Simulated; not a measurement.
# MgBr2: from a trial structure to a relaxed crystal

These are results of DFT PBE, scalar-relativistic, plane waves, PAW, not measurements. Cutoff 420 eV, Γ-centred k mesh, Gaussian smearing, no spin polarisation in the final step.

MgBr2 was placed on the sites of a reported VSi2 cell (P6_422, No. 181), with Mg in place of V, Br in place of Si, at a guessed volume.

```
CELL_PARAMETERS angstrom
5.82805 0.00000 0.00000
-2.91403 5.04724 0.00000
0.00000 0.00000 8.12455
ATOMIC_POSITIONS crystal
Mg 0.50000 0.00000 0.00000
Mg 0.50000 0.50000 0.66667
Mg 0.00000 0.50000 0.33333
Br 0.16260 0.32520 0.00000
Br 0.83740 0.16260 0.66667
Br 0.67480 0.83740 0.33333
Br 0.83740 0.67480 0.00000
Br 0.16260 0.83740 0.66667
Br 0.32520 0.16260 0.33333
```

Cell and atoms relax at zero pressure; the relaxation can't lower the symmetry of the start. After a coarse first stage the cell is made exact in the group found at 0.06 Å.

Energies over the elements count from the elements' standard structures at the same level, with no empirical corrections.

Task: Describe the relaxed structure.

Result: It keeps P6_422 (No. 181). Conventional cell: a = 5.384 Å, c = 9.069 Å. Around Mg lie 6 Br at 3.07–3.13 Å, 4 Br at 3.39 Å and 4 Mg at 4.05 Å; Br is coordinated by 3 Mg at 3.07–3.13 Å, 3 Br at 3.07–3.19 Å, 2 Mg at 3.39 Å and 2 Br at 3.42 Å.

```
Mg Br
1.0
     5.38402    0.00000    0.00000
    -2.69201    4.66270    0.00000
     0.00000    0.00000    9.06907
Mg Br
3 6
Direct
  0.50000 0.00000 0.00000
  0.50000 0.50000 0.66667
  0.00000 0.50000 0.33333
  0.17108 0.34215 0.00000
  0.82892 0.17108 0.66667
  0.65785 0.82892 0.33333
  0.82892 0.65785 0.00000
  0.17108 0.82892 0.66667
  0.34215 0.17108 0.33333
```

Task: What are its volume, energy, density and gap?

Result: The volume per atom is 25.30 Å³ and the density is 4.03 g/cm³. The energy over the elements is -0.65 eV/atom. The gap on the 12×12×4 mesh is 0 eV (a metal).

The final run used a 12×12×4 mesh on its 9-atom cell and 0.10 eV smearing. The k mesh leaves about 4 meV/atom of noise in metals. A structure relaxed within its symmetry needn't be a true minimum. The steps took about 4 core-minutes in all.